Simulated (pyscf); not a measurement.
Homolytic dissociation enthalpies at 298 K of Ge–O, O–Si, O–Sn bonds in 8 gas-phase molecules, in kcal/mol. Single points on ωB97X-D3(BJ)/def2-SVP structures (PySCF, gas phase). Both columns use the same structures and thermal terms. Rows were drawn at random from the closed-shell molecules with such a bond whose radicals are computed, keep their shape and have no isomer in the data more than 5 kcal/mol lower.

```csv
row,molecule,radicals,r²SCAN/def2-TZVP,ωB97M-D3(BJ)/def2-TZVP
1,HO–Si(OH)(F)–O–SiH₃,•O–Si(OH)(OH)–F + SiH₃•,124.1,131.6
2,HO–SnH₂–SnH₃,OH• + •H₂Sn–SnH₃,83.3,85.8
3,HO–Si(OH)(OH)–OH,OH• + HO–Si•(OH)–OH,132.0,138.6
4,HO–SiH(SiH₃)–SiH₃,OH• + H₃Si–SiH•–SiH₃,108.5,?
5,F–CH(F)–O–SiH₂–O–SiH₃,•O–CH(F)–F + •H₂Si–O–SiH₃,117.6,125.2
6,HO–Ge(F)(GeH₃)–GeH₃,OH• + F–Ge•(GeH₃)–GeH₃,97.3,99.5
7,HO–Si(OH)(OH)–O–C(F)(F)–F,HO–Si•(OH)–OH + •O–C(F)(F)–F,129.3,137.6
8,HO–Ga(F)–O–SiH₃,•O–Ga(OH)–F + SiH₃•,120.6,127.0
```

Problem. Fit a line that carries the r²SCAN values to the last column and predict row 4.

Solution. In the 7 complete rows the last column lies 2.2 to 8.3 kcal/mol from r²SCAN (mean 5.9, median 6.6). Least squares gives y = -7.9 + 1.12·x with residuals of 1.0 kcal/mol (root mean square). For row 4: -7.9 + 1.12 × 108.5 = 113.6 kcal/mol. The computed value is 113.9 kcal/mol, 0.3 over the line. Left out: the spin-orbit lowering of OH. Elements up to Kr have no core potential and no relativistic terms here. Elements past Kr carry the def2 core potentials, without spin-orbit coupling.
